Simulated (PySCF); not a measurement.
First hyperpolarisability: `C=COC(C)C`, C5H10O

Geometry (Å), atoms numbered from 1 in this order:
```xyz
16

C     2.461   -0.358    0.282
C     1.609    0.317    1.064
O     0.312    0.592    0.869
C    -0.334    0.123   -0.309
C    -1.536    1.018   -0.521
C    -0.709   -1.342   -0.164
H     2.182   -0.816   -0.668
H     3.497   -0.460    0.607
H     1.942    0.747    2.015
H     0.362    0.247   -1.160
H    -2.225    0.939    0.334
H    -1.225    2.068   -0.615
H    -2.078    0.729   -1.433
H    -1.190   -1.709   -1.082
H     0.174   -1.965    0.036
H    -1.415   -1.468    0.672
```

Method: quadratic response CAM-B3LYP/def2-TZVPD first hyperpolarisability, Taylor convention, gas phase in PySCF. Geometry: PBE0-D3(BJ)/def2-SVP.

Question: What is the first hyperpolarisability, and how does it disperse?

Answer: In au, Taylor convention; the vector part is βᵢ = ⅓ Σⱼ (βᵢⱼⱼ + βⱼᵢⱼ + βⱼⱼᵢ); β∥ is 3/5 of the vector part along the dipole, the dipole points from − to +:
| process | λ (nm) | β vector norm | β∥ | β HRS | depolarisation ratio |
| --- | --- | --- | --- | --- | --- |
| static β(0;0,0) | ∞ | 115.9 | 3.5 | 51.6 | 4.04 |
| second harmonic β(−2ω;ω,ω) | 1907 | 122.4 | 4.1 | 54.2 | 4.09 |
| Pockels β(−ω;ω,0) | 1907 | 118.0 | 3.7 | – | – |
| second harmonic β(−2ω;ω,ω) | 1064 | 138.9 | 5.4 | 60.8 | 4.23 |
| Pockels β(−ω;ω,0) | 1064 | 122.8 | 4.1 | – | – |

Question: Which lowest excitations, dipole and polarisabilities go with it?

Answer: S1 6.12 eV (f = 0.035); S2 6.51 eV (f = 0.017); S3 6.72 eV (f = 0.188); dipole 1.09 D; isotropic α 68.9 au static, 69.0 au at 1907 nm, 69.4 au at 1064 nm, 69.6 au at 953.5 nm, 71.3 au at 532 nm.

The PySCF run behind this (16 atoms in its input) took 67 s (wall time) on one thread of Arm Neoverse V2, with a peak memory of 1.2 GiB. The host was shared with other jobs, which can slow a run.
